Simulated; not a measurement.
A made-up structure of C$_{2}$H$_{3}$OS (charge +1), closed shell:

| atom | x (Å) | y (Å) | z (Å) |
| --- | --- | --- | --- |
| C1 | -0.7026 | 1.1566 | 0.7902 |
| C2 | 0.0444 | 0.2732 | 0.2483 |
| O3 | 0.8037 | -0.5333 | -0.2237 |
| S4 | 0.3125 | -1.7501 | -1.4154 |
| H5 | -1.2207 | 0.9327 | 1.7218 |
| H6 | 0.1296 | -0.0180 | 1.2639 |
| H7 | 1.5777 | -2.2130 | -1.4441 |

It is relaxed with PBE-D4/def2-SVP and then PBE0-D4/def2-TZVP. Atoms count as bonded within 1.22 times the sum of their covalent radii (H–H: 0.88 Å). The end point is not checked to be a true minimum.

Task: Does its bonding change? (Judge from chemistry; the calculation decides.)

Result: The calculation gives: Yes. Formed: C1–H6; broken: C2–H6.

Where it ends: The first stage lowers the energy by 3.40 eV in 22 steps. It ends as C₂H₃OS ([CH2][C][O][SH]), total charge +1:
```csv
atom,x (Å),y (Å),z (Å)
C1,-0.4341,0.6447,1.2412
C2,0.1735,0.0201,0.3070
O3,0.7915,-0.5127,-0.5784
S4,0.3806,-2.1120,-1.2230
H5,-1.2581,1.3149,1.0001
H6,-0.1233,0.5101,2.2763
H7,1.4144,-2.0171,-2.0822
```

Labels in which every atom is bracketed show which atoms are joined, not bond orders.

For scale, one of the runs: PBE0-D4/def2-TZVP relaxation, 148 basis functions, launched by `dft run in.yaml --threads 2 --pin off --events-out ev --progress --plain --max-ram 4352MiB`. The run took about 29 s on 2 CPU threads of a Oxide Virtual Turin-like (shared host).
